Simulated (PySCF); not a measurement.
Positional isomers: propene methyl. All species are isolated molecules in the gas phase. One relaxed conformer stands for each flexible species; it need not be the lowest. Strings in code marks are SMILES.

The T1 excitation (TDA) from two functionals at the same geometries (PBE0-D3(BJ)/def2-TZVP), both in PySCF: PBE-D3(BJ)/def2-TZVP and B3LYP-D3(BJ)/def2-TZVP. B3LYP has the VWN-RPA correlation part, as in Gaussian. Excitations are Tamm–Dancoff values on a coarser integration grid. The basis has no diffuse functions, so Rydberg states are missing or too high.

| species | PBE-D3(BJ)/def2-TZVP (eV) | B3LYP-D3(BJ)/def2-TZVP (eV) |
|---|---|---|
| `C=C(C)C` | 4.46 | 4.44 |
| `CCC=C` (C–C–C–C torsion 120°) | 4.55 | 4.50 |
| `C/C=C/C` | 4.48 | 4.45 |

Over these rows, drawn at random from the members with no instability flagged (it was tested for open shells, ions and some series alone), PBE minus B3LYP-D3(BJ): mean +0.03 eV, from +0.03 eV to +0.04 eV.
